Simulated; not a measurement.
One elementary step

Start structure (AlSiH₆Cl, closed shell), relaxed at PBE0-D4/def2-TZVP:

```csv
atom,x (Å),y (Å),z (Å)
Al1,-1.3010,-0.0609,-0.5042
Si2,1.1094,-0.5980,-0.3737
H3,-1.7832,1.0332,-1.5489
H4,-2.3414,-1.0644,0.1527
H5,0.2508,1.1725,1.5347
Cl6,-0.9999,1.5196,1.5431
H7,1.9447,-0.1776,-1.5345
H8,1.6642,0.1903,0.7957
H9,1.4563,-2.0144,-0.0647
```

The step: AlSiH₆Cl ([SiH3][AlH2][ClH]) → AlSiH₄Cl ([SiH2][AlH2][Cl]) + H₂; bonds formed: Si2–H5, H5–H8; dative contacts that become bonds: Al1–Cl6; bonds broken: Si2–H8, H5–Cl6. Computed with an electronic-structure code (basis: def2-TZVPP and def2-QZVPP); correlated methods freeze the cores. Extrapolation: Hartree–Fock as exp(−7.88 √X), correlation as X^−2.97. Energies below are by CCSD(T) at an estimated basis limit (MP2 extrapolated from triple and quadruple zeta, plus CCSD(T) − MP2 in triple zeta).

What are the electronic barrier and the energy of the step, from the start structure to the end structure? (An estimate is asked for; the value comes from the calculation.)

The calculation gives: Barrier 0.327 eV; step energy 0.084 eV (uphill); reverse barrier, their difference, 0.243 eV. Barrier and step energy count from the start structure, the reverse barrier from the end structure.

The saddle point: One imaginary mode of 496i cm⁻¹.
| pair | start (Å) | saddle (Å) | end (Å) |
| --- | --- | --- | --- |
| Al1–Cl6 | 2.60 | 2.31 | 2.19 |
| Si2–H5 | 2.74 | 2.00 | 1.81 |
| H5–H8 | 1.87 | 0.96 | 0.81 |
| Si2–H8 | 1.52 | 1.65 | 1.81 |
| H5–Cl6 | 1.30 | 1.66 | 2.36 |

Zero-point energy (harmonic, PBE0-D4): ZPE is 1.262 eV at the start and 1.224 eV at the saddle, so the barrier goes from 0.327 to 0.289 eV.

No T1 diagnostic of these runs exceeds 0.012. The end structure is not quite a true minimum (one mode of 32i cm⁻¹).

Labels in which every atom is bracketed show which atoms are joined, not bond orders.

For scale, one of the runs: CCSD(T)/def2-TZVPP, 210 basis functions, launched by `dft run in.yaml --threads 2 --pin off --events-out ev --progress --plain --max-ram 4352MiB`. Hardware: 2 CPU threads of an Arm Neoverse V2, shared host. Wall time 38 s; peak host memory 2.5 GiB.
